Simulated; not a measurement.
We consider 1T (CdI2-type) ZrSe2, described by PBE-D3(BJ) (PAW).

Rigid layers of the crystal as relaxed at this level are moved apart or together:

```json
[
 {"run": "1", "k mesh": "12×12×6", "layer repeat (Å)": "5.84", "energy against free layers (meV/Å²)": "-27.48", "gap on the mesh (eV)": "not resolved"},
 {"run": "2", "k mesh": "12×12×6", "layer repeat (Å)": "5.99", "energy against free layers (meV/Å²)": "-28.68", "gap on the mesh (eV)": "not resolved"},
 {"run": "3", "k mesh": "12×12×6", "layer repeat (Å)": "6.14", "energy against free layers (meV/Å²)": "-28.47", "gap on the mesh (eV)": "0.134"},
 {"run": "4", "k mesh": "12×12×6", "layer repeat (Å)": "6.34", "energy against free layers (meV/Å²)": "-26.88", "gap on the mesh (eV)": "0.158"},
 {"run": "5", "k mesh": "12×12×6", "layer repeat (Å)": "6.64", "energy against free layers (meV/Å²)": "-23.25", "gap on the mesh (eV)": "0.195"},
 {"run": "6", "k mesh": "12×12×6", "layer repeat (Å)": "7.14", "energy against free layers (meV/Å²)": "-17.01", "gap on the mesh (eV)": "0.247"},
 {"run": "7", "k mesh": "12×12×4", "layer repeat (Å)": "8.14", "energy against free layers (meV/Å²)": "-8.56", "gap on the mesh (eV)": "0.300"},
 {"run": "8", "k mesh": "12×12×4", "layer repeat (Å)": "10.14", "energy against free layers (meV/Å²)": "-2.56", "gap on the mesh (eV)": "0.322"}
]
```

The lowest energy of these points lies at a layer repeat of 5.99 Å.

Spin–orbit coupling is not included. Occupations are smeared by 0.05 eV (Fermi–Dirac), so an unresolved gap doesn't show that the bands overlap.

The program is a code for electronic structure.
